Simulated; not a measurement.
## Relative stability

Two relaxed structures of CH2OS2, singlet (PBE0-D4/def2-TZVP; forces vanish, vibrations not checked).

A:

```
6
angstrom
S -1.0636 -1.1565 -0.0504
C 0.1558 -0.3489 -0.7826
O 0.1906 1.0765 1.3337
S 0.9489 0.9533 -0.0748
H 0.5422 -0.5901 -1.7722
H -0.4948 0.3419 1.3172
```

B:

```
6
angstrom
S -1.0590 -1.2594 -0.2120
C 0.1510 -0.3369 -0.7584
O 0.7396 0.6800 -0.1567
S 0.2576 1.1759 1.3792
H 0.6196 -0.4786 -1.7320
H -0.7090 0.2191 1.4799
```

Computed with an electronic-structure code (basis: def2-TZVPP); correlated methods freeze the cores. B3LYP uses VWN-RPA correlation.

Problem. Which structure is lower at CCSD(T), and by how much? (An estimate is asked for; the value comes from the calculation.)

Solution. By the calculation: A, by 44.6 kJ/mol (electronic energy, against the other). By their contacts, A is CH₂OS₂ ([OH][S][CH][S]) and B is CH₂OS₂ ([S][CH][O][SH]).

All methods give the same order:

```
   method  E(B) − E(A) (kJ/mol)
   PBE-D4                  53.0
r2SCAN-D4                  55.9
  PBE0-D4                  53.7
 B3LYP-D4                  45.5
  wB97M-V                  45.4
       HF                  29.7
      MP2                  53.6
     CCSD                  40.9
  CCSD(T)                  44.6
```

T1 diagnostic: at most 0.021.

Labels in which every atom is bracketed show which atoms are joined, not bond orders.

For scale, one of the runs: CCSD(T)/def2-TZVPP, 174 basis functions, launched by `dft run in.yaml --threads 2 --pin off --events-out ev --progress --plain --max-ram 4352MiB`. The run took 14 s on 2 CPU threads of an Intel Xeon 6975P-C (shared host), with 1.6 GiB of host memory at its peak.
